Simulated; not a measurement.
# BSiH5 (singlet): wave-function methods side by side at distance B1–H4 along a hydrogen transfer = 1.603 Å, cc-pVDZ

How much of the correlation energy of BSiH5 (singlet) does each wave-function method recover here?

The runs use an electronic-structure code, Gaussian basis; cc-pVDZ, core rule «outside noble gas», up to 6 orbitals frozen.

The runs, in order: UHF; CCSD(T) on RHF; CCSD(T) on UHF; BCCD(T) on RHF; CISD; CCSDT(Q) on RHF; CCSDT(Q) on UHF; CASSCF and MRCISD+Q, 2 electrons in 2 orbitals; CASSCF and NEVPT2, 2 electrons in 2 orbitals; CASSCF and MRCISD+Q, 8 electrons in 8 orbitals; CASSCF and NEVPT2, 8 electrons in 8 orbitals.

6 further runs of the same task are left out: 1 for a mislabelled method, 4 that didn't finish, 1 set aside as unsound or not needed.

### 1 The geometry

The geometry derives from fragments relaxed apart (PBE0/def2-TZVP) and kept rigid, so it is no stationary point. A hydrogen atom is moved between rigid fragments.

7 atoms, charge 0, spin multiplicity 1.

Atoms are counted from 1 here; the program's logs count them from 0.

Bond lengths: B1–H2 1.193 Å, B1–H3 1.193 Å, Si5–H6 1.526 Å, Si5–H7 1.526 Å. Angles: H2–B1–H3 120.0°, H6–Si5–H7 91.2°.

### 2 UHF

The input, in.yaml:

```yaml
crystal:
  periodic: [false, false, false]
  atoms:
    - {symbol: B, position_ang: [-2.332621, 0.040114, 0.000000]}
    - {symbol: H, position_ang: [-2.929354, 1.073685, 0.000000]}
    - {symbol: H, position_ang: [-2.929354, -0.993457, 0.000000]}
    - {symbol: H, position_ang: [-0.729621, 0.040114, 0.000000]}
    - {symbol: Si, position_ang: [1.017379, 0.040114, 0.000000]}
    - {symbol: H, position_ang: [1.629560, -0.834170, 1.090012]}
    - {symbol: H, position_ang: [1.629560, -0.834170, -1.090012]}
basis:
  gaussian: {orbitals: cc-pVDZ}
magnetization: {spin_polarized: true, initial_magnetization: 0}
hamiltonian: {xc: hf}
output: {orbitals: {seedname: orbitals}}
```

The run is started by

```
$ dft run in.yaml --threads 1 --pin off --events-out ev --progress --plain --max-ram 2393MiB
```

After this run come: CCSD(T) on RHF; CCSD(T) on UHF; BCCD(T) on RHF; CISD; CCSDT(Q) on RHF; CCSDT(Q) on UHF; CASSCF and MRCISD+Q, 2 electrons in 2 orbitals; CASSCF and NEVPT2, 2 electrons in 2 orbitals; CASSCF and MRCISD+Q, 8 electrons in 8 orbitals; CASSCF and NEVPT2, 8 electrons in 8 orbitals.

**Question.** What will the summary of the whole plan be? Wanted: RCCSDT(Q) below the RHF energy; RMP2 from RCCSDT(Q); UMP2 from RCCSDT(Q); RCCSD from RCCSDT(Q); RCCSD(T) from RCCSDT(Q); UCCSD(T) from RCCSDT(Q); UCCSDT(Q) from RCCSDT(Q); NEVPT2 pair from RCCSDT(Q); MRCISD+Q pair from RCCSDT(Q).

As calculated:

```
                         quantity                                                        value
   RCCSDT(Q) below the RHF energy                                                   -6.9745 eV
              RMP2 from RCCSDT(Q)                                                +158.7 kJ/mol
              UMP2 from RCCSDT(Q)                                                +177.6 kJ/mol
             RCCSD from RCCSDT(Q)                                                 +23.4 kJ/mol
          RCCSD(T) from RCCSDT(Q)                                                  +5.2 kJ/mol
          UCCSD(T) from RCCSDT(Q)                                                  +9.9 kJ/mol
         UCCSDT(Q) from RCCSDT(Q)                                                  +0.1 kJ/mol
       NEVPT2 pair from RCCSDT(Q)                                                +136.9 kJ/mol
     MRCISD+Q pair from RCCSDT(Q)                                                  +4.0 kJ/mol
   NEVPT2 frontier from RCCSDT(Q)                                                +128.7 kJ/mol
levels within 1 kcal/mol (43 meV)  RCCSDT, UCCSDT, UCCSDT(Q), MRCISD+Q pair, MRCISD+Q frontier
                    T1 diagnostic                                                        0.021
```

In words: RCCSD(T) lands +5.2 kJ/mol from the yardstick (0.8 % of the correlation energy). CCSD(T) misses by +5.2 kJ/mol on the restricted determinant and by +9.9 kJ/mol on the unrestricted one; the two need not hold the same state or core. Of the multireference levels listed MRCISD+Q frontier comes nearest in total energy (+3.8 kJ/mol), which doesn't show that its space is the better one. These misses are within one basis, not against nature.

Run times: 11 timed runs behind this (inputs of 7 atoms) took 0.78 to 89 s of wall time each (median 2.4 s), on one thread of Arm Neoverse V1. For example: BCCD(T)/cc-pVDZ, 0.99 s; CCSD(T)/cc-pVDZ (2 runs), 2.4 to 13 s each; CCSDT(Q)/cc-pVDZ (2 runs), 20 to 89 s each. Each time covers all that its run computed. The hosts were shared, and the program was a development build.
